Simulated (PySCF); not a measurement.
# CHCl (SMILES [CH]Cl): levels of theory compared

We compute a comparison of 6 runs (UB2PLYP/STO-3G, UB3LYP/STO-3G, UM06-2X/STO-3G, UMP2/STO-3G, ROCCSD(T)/STO-3G, UCCSD(T)/STO-3G) of CHCl. Input form: a Python script.

The calculation is run with PySCF 2.14.0.

11 further runs of the same task are left out: 1 that didn't finish, 10 set aside as unsound or not needed.

**1. Starting point**

CHCl has 3 atoms, charge 0, and is taken as a triplet. As SMILES, `[CH]Cl`. One bond was lengthened or shortened from a relaxed shape.

Bond lengths: C1–Cl2 1.629 Å, C1–H3 1.283 Å. Angles: Cl2–C1–H3 126.4°.

**2. A single-point energy at UB2PLYP/STO-3G (run 1)**

start.xyz reads:

```xyz
3
CHCl
C     -0.073913    -0.488372    -0.089801
Cl     1.311497    -0.162812     0.702089
H     -0.946630     0.366260    -0.481650
```

run.py reads:

```python
from pyscf import gto, dft, mp

molecule = gto.M(
    atom='start.xyz',
    verbose=3,
    charge=0,
    spin=2,
    basis='sto-3g',
    max_memory=1860,
)

myscf = dft.UKS(molecule)
myscf.xc = '0.53*HF + 0.47*B88, 0.73*LYP'
myscf.conv_tol = 1e-10
myscf.grids.level = 5
myscf.kernel()
if not myscf.converged:
    myscf = myscf.newton().run(myscf.mo_coeff, myscf.mo_occ)

pt = mp.MP2(myscf, frozen=6).run()
etot = myscf.e_tot + 0.27 * pt.e_corr
print('PT2 part  %.8f' % (0.27 * pt.e_corr))
print('E = %.10f Eh' % etot)
```

Launch:

```
$ OMP_NUM_THREADS=1 python run.py
```

The program printed:

```text
WARN: HOMO -0.0293899331674206 >= LUMO -0.134279344820825

converged SCF energy = -492.988587209225  <S^2> = 2.0051289  2S+1 = 3.0034173
E(UMP2) = -493.037800469353  E_corr = -0.0492132601280658
E(SCS-UMP2) = -493.041291335304  E_corr = -0.0527041260784665
PT2 part  -0.01328758
E = -493.0018747895 Eh
```

It took 2.2 s on 1 thread of Arm Neoverse V2, shared host; peak memory 0.18 GiB.

**3. A single-point energy at UB3LYP/STO-3G (run 2)**

start.xyz is that of step 2.

run.py reads:

```python
from pyscf import gto, dft

mol = gto.M(
    atom='start.xyz',
    basis='sto-3g',
    spin=2,
    charge=0,
    verbose=3,
    max_memory=1860,
)

ks = dft.UKS(mol, xc='b3lyp')
ks.grids.level = 5
ks.conv_tol = 1e-10
ks.kernel()
if not ks.converged:
    ks = ks.newton().run(ks.mo_coeff, ks.mo_occ)

energy = ks.e_tot
print(f'total energy: {energy:.8f} hartree')
```

Launch:

```
$ OMP_NUM_THREADS=1 python run.py
```

The program printed:

```text
WARN: HOMO -0.0771601455610718 >= LUMO -0.159901508606305

converged SCF energy = -493.219509528096  <S^2> = 2.0029069  2S+1 = 3.0019373
total energy: -493.21950953 hartree
```

Run time: 2.2 s. Hardware: 1 thread of Arm Neoverse V2, shared host; peak memory 0.18 GiB.

Runs 3 to 5 aren't shown in full; the table further down has their settings and results.

**4. The energy at UCCSD(T)/STO-3G (run 6)**

input.py reads:

```python
from pyscf import gto, scf, cc

mol = gto.M(
    atom='''
C       -0.073913      -0.488372      -0.089801
Cl       1.311497      -0.162812       0.702089
H       -0.946630       0.366260      -0.481650
''',
    max_memory=1860,
    verbose=3,
    spin=2,
    basis='sto-3g',
)

calc0 = scf.UHF(mol)
calc0.conv_tol = 1e-10
calc0.kernel()
if not calc0.converged:
    calc0 = calc0.newton().run(calc0.mo_coeff, calc0.mo_occ)

mycc = cc.CCSD(calc0, frozen=6)
mycc.kernel()
e_t = mycc.ccsd_t()
e_tot = mycc.e_tot + e_t
print('Final energy', e_tot)
```

Launch:

```
$ OMP_NUM_THREADS=1 python input.py
```

The program printed:

```text
WARN: HOMO 0.042386912413722 >= LUMO -0.0949870823548842

converged SCF energy = -492.409816487214  <S^2> = 2.0158556  2S+1 = 3.0105519
E(UCCSD) = -492.4621524642099  E_corr = -0.05233597699598391
UCCSD(T) correction = -0.000772914738188394
Final energy -492.46292537894806
```

It took 0.56 s on 1 thread of Arm Neoverse V2, shared host; peak memory 0.1 GiB.

**5. All runs side by side**

```csv
run,level,frozen core orbitals,integration grid,energy (Eh),dipole moment (D) of the reference,HOMO energy (eV),LUMO energy (eV),wall time
1,UB2PLYP/STO-3G,6,5,-493.001875,1.18,-5.92,2.55,2.2 s
2,UB3LYP/STO-3G,–,5,-493.219510,0.96,-3.83,0.07,2.2 s
3,UM06-2X/STO-3G,–,5,-493.239235,1.17,-5.56,2.39,3.3 s
4,UMP2/STO-3G,6,–,-492.445061,1.46,-8.76,6.70,0.56 s
5,ROCCSD(T)/STO-3G,6,–,-492.462933,1.45,–,–,0.62 s
6,UCCSD(T)/STO-3G,6,–,-492.462925,1.46,-8.76,6.70,0.56 s
```

**6. Results**

| quantity | value |
| --- | --- |
| run 6: total energy | -492.46293 Eh |
| run 6: dipole moment (Hartree–Fock density) | 1.46 D |
| run 6: HOMO energy (Hartree–Fock orbitals) (highest over α and β) | -8.76 eV |
| run 6: LUMO energy (Hartree–Fock orbitals) (lowest over α and β) | 6.70 eV |
| run 6: correlation energy (6 core orbitals frozen) | -53.1 mEh |
| run 6: (T) correction | -0.77 mEh |
| run 6: ⟨S²⟩ of the reference determinant | 2.016 |
| run 6: T1 diagnostic | 0.011 |

Over runs 1, 2, 3 the dipole moment (its size) runs from 0.96 D (UB3LYP/STO-3G) to 1.18 D (UB2PLYP/STO-3G). A double hybrid's value is that of its SCF part. Totals of different functionals can't be ranked against each other. In runs 1, 2, 3, 4, 5, 6 the basis is minimal, so the values are rough. All runs together took 9.4 s, the longest 3.3 s.
